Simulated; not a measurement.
The input, for the program:

```yaml
crystal:
  periodic: [false, false, false]
  atoms:
    - {symbol: B, position_ang: [0.000000, 0.157111, 1.701637]}
    - {symbol: N, position_ang: [0.000000, -0.231706, -1.158216]}
    - {symbol: H, position_ang: [0.000000, 1.534718, -2.156497]}
basis:
  gaussian: {orbitals: def2-mTZVP}
correlation: {method: fic_mrcisd_q, electrons: all, active_space: {window: {electrons: 5, orbitals: 5}}}
magnetization: {spin_polarized: true, initial_magnetization: 3}
```

```sh
$ dft run in.yaml --threads 1 --pin off --events-out ev --progress --plain --max-ram 2393MiB
```

Task: One thing in this input was set wrong on purpose, beside settings that are merely unusual. What is the gravest fault, and what does the program do?

Result: Active space on unrestricted orbitals. How the run ends: refused.
```
Error: invalid value for `correlation.active_space`: it starts from restricted Hartree–Fock orbitals; set hamiltonian.xc: hf without magnetization.spin_polarized
```

Run time: the run behind this (3 atoms in its input) lasted 0.03 s of wall time on one thread of AMD EPYC 9R45. The host was shared, and the program was a development build.
